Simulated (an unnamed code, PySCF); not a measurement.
A molecule has these computed properties:

| Quantity | Value |
|---|---|
| atomisation energy (CCSD(T)/CBS(cc-pV(Q+d)Z,cc-pV(5+d)Z) + [CCSDT(Q) - CCSD(T)]/cc-pV(D+d)Z + core + X2C, the unnamed code; electronic, to ground-state atoms. No spin-orbit coupling) | 576.5 kcal/mol |
| mean static polarisability (ωB97X/def2-TZVP, PySCF; gas phase, geometry ωB97X-D3(BJ)/def2-SVP) | 20.7 bohr³ |
| highest occupied level (PBE0/def2-TZVP, PySCF; gas phase, geometry ωB97X-D3(BJ)/def2-SVP) | -12.76 eV |
| orbital gap (PBE/def2-TZVP, PySCF; gas phase, geometry ωB97X-D3(BJ)/def2-SVP) | 9.65 eV |
| dipole moment (ωB97X/def2-TZVP, PySCF; gas phase, geometry ωB97X-D3(BJ)/def2-SVP) | 0.00 D |
| highest occupied level (PBE/def2-TZVP, PySCF; gas phase, geometry ωB97X-D3(BJ)/def2-SVP) | -10.58 eV |
| dipole moment (PBE0/def2-TZVP, PySCF; gas phase, geometry ωB97X-D3(BJ)/def2-SVP) | 0.00 D |
| dipole moment (PBE/def2-TZVP, PySCF; gas phase, geometry ωB97X-D3(BJ)/def2-SVP) | 0.00 D |
| highest occupied level (ωB97X/def2-TZVP, PySCF; gas phase, geometry ωB97X-D3(BJ)/def2-SVP) | -15.31 eV |

**Question.** To which candidate do these values belong?
A) F4Si (SMILES F[Si](F)(F)F)
B) C2H8O2Si (SMILES CO[SiH](C)O)
C) C2H6FNSi2 (SMILES N[Si@@H]1C=C[Si@@H]1F)
D) H3F3SiSn (SMILES [F][Sn]([F])([F])[SiH3])

**Answer.** A, F4Si (SMILES F[Si](F)(F)F). The others differ: C2H8O2Si (SMILES CO[SiH](C)O) has highest occupied level -6.51 eV (PBE/def2-TZVP, PySCF) and highest occupied level -8.07 eV (PBE0/def2-TZVP, PySCF); C2H6FNSi2 (SMILES N[Si@@H]1C=C[Si@@H]1F) has orbital gap 3.71 eV (PBE/def2-TZVP, PySCF; gas phase, geometry B3LYP-D3(BJ)/def2-SVP) and highest occupied level -5.67 eV (PBE/def2-TZVP, PySCF; gas phase, geometry B3LYP-D3(BJ)/def2-SVP); H3F3SiSn (SMILES [F][Sn]([F])([F])[SiH3]) has orbital gap 5.01 eV (PBE/def2-TZVP, PySCF; gas phase, geometry PBE-D3(BJ)/def2-SVP) and highest occupied level -8.31 eV (PBE/def2-TZVP, PySCF; gas phase, geometry PBE-D3(BJ)/def2-SVP).

The unnamed code is a program for electronic structure.
